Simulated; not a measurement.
Input file for the program: R-RI-MP2/aug-cc-pV(T+d)Z on SiH4 (SMILES [SiH4]) with ghost functions, monomers drawn apart or pushed together. Files ending in .json are basis or fitting sets from the Basis Set Exchange.

Input:
```yaml
crystal:
  periodic: [false, false, false]
  atoms:
    - {symbol: Si, position_ang: [-0.29028373, -0.03819168, 0.13972223]}
    - {symbol: H, position_ang: [-0.54334832, -0.04653378, -1.32105871]}
    - {symbol: H, position_ang: [1.09635556, 0.41419037, 0.38738138]}
    - {symbol: H, position_ang: [-0.47525927, -1.40575667, 0.67126502]}
    - {symbol: H, position_ang: [-1.24275235, 0.88783668, 0.79035692]}
basis:
  gaussian:
    orbitals: aug-cc-pV_T+d_Z.json
    fitting: {mean_field: def2-universal-JKFIT, correlation: aug-cc-pVTZ-RIFIT.json}
    ghost_atoms:
      - {symbol: C, position_ang: [1.21749264, 0.09738467, 5.08819386]}
      - {symbol: C, position_ang: [0.03853004, 0.06366930, 5.29100961]}
      - {symbol: H, position_ang: [2.26366449, 0.12769582, 4.90464038]}
      - {symbol: H, position_ang: [-1.00872920, 0.03407787, 5.46847077]}
magnetization: {spin_polarized: false}
correlation: {method: mp2, electrons: outside_noble_gas}
scf: {lower_state_search: off}
```

It printed:

```
WARN dft: RAYON_NUM_THREADS=1 ignored (pool sized by the plan → 1); use --threads N
Functional definition: HF
these checks for a lower state are left out or cut short: stability, starts, cluster_reference, orbital_swaps, neighbouring_geometries, increment
integrals: 0.25 GiB planned
386 factors; integrals over basis functions are off by at most 1.1e0 eV
mean field: 0.44 GiB planned
mean field evaluation 1: about -7925.0107 eV, gradient 1.0e1 eV
mean field evaluation 2: about -7925.6197 eV, gradient 3.1e0 eV
mean field evaluation 4: about -7925.6917 eV, gradient 9.1e-2 eV
mean field -7925.69179695 eV, -291.2638013110 hartree, gradient 1.2e-6 eV, S^2 0.000000; 0 other end points of the search recorded, 0 dependent functions left out
5 core orbitals not correlated
635 factors; their error is unknown
reference -7925.69179695 eV, -291.2638013110 hartree; 4, 4 occupied and 276, 276 virtual orbitals, 635 factors
second order -3.96017930 eV of doubles, -0.00000000 eV of singles
Total energy: -7929.65197625 eV, -291.4093352159 hartree
Checks for a lower state left out: stability, starts, cluster_reference, orbital_swaps, neighbouring_geometries, increment
```

Self-consistency was reached.

Cost: around 1.1 core-seconds (rough).
